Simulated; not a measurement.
# Worked example: correlation energy of [NH2···H···CN], doublet

Geometry: a point of a hydrogen-transfer path between rigid fragments, not a stationary point.

```xyz
6

N    -1.8639   -0.0132   -0.0206
H    -2.1611    0.9546   -0.0206
H    -2.1611   -0.4155    0.8596
H    -0.6149   -0.0132   -0.0206
N     1.7302   -0.0132   -0.0206
C     0.5701   -0.0132   -0.0206
```

Basis cc-pVDZ. Correlated methods freeze the noble-gas cores, which leaves 17 electrons in 54 orbitals. R marks a restricted (for open shells ROHF) determinant, U an unrestricted one.

Full CI isn't at hand for all of this; UCCSDT(Q) serves as the reference, and is uncertain by about the last step of the cluster series.

Runs differ by some tens of microhartree through their thresholds and, for an open shell, their frozen cores, so steps under 0.03 kcal/mol mean nothing.

| level | total energy (hartree) |
| --- | --- |
| UHF | -148.409002 |
| UMP2 | -148.848215 |
| UCCSD | -148.878848 |
| UCCSD(T) | -148.895791 |
| UCCSDT | -148.896650 |
| UCCSDT(Q) | -148.898551 |

What is the correlation energy at UCCSDT(Q), and what share of it do UMP2 and UCCSDT recover?

E(corr) = -148.898551 − (-148.409002) = -0.489549 hartree = -13.321 eV. UMP2: -0.439213 / -0.489549 = 89.72 %. UCCSDT: -0.487648 / -0.489549 = 99.61 %.

By how many kcal/mol does UCCSD(T) miss UCCSDT(Q) (1 hartree = 627.509 kcal/mol), and which steps make up the rest?

-148.895791 − (-148.898551) = 0.002760 hartree = 1.73 kcal/mol. Steps: UCCSDT − UCCSD(T) = -0.54, UCCSDT(Q) − UCCSDT = -1.19 kcal/mol. Differences between like states or geometries often cancel part of this.

Timing: 17 timed runs behind this (inputs of 6 atoms) took 0.7 to 22 s of wall time each (median 4.3 s), on 1 to 2 threads of AMD EPYC 7R13, plus one NVIDIA H100 GPU for 3 of the runs. Of these: CCSD(T)/cc-pVDZ (2 runs), 17 to 20 s each on one thread; CCSDT(Q)/cc-pVDZ (2 runs), 21 to 22 s each on one NVIDIA H100 GPU, with 2 threads. This isn't a like-for-like benchmark. The hosts and some GPUs were shared, so the times are rough. The program was a development build.
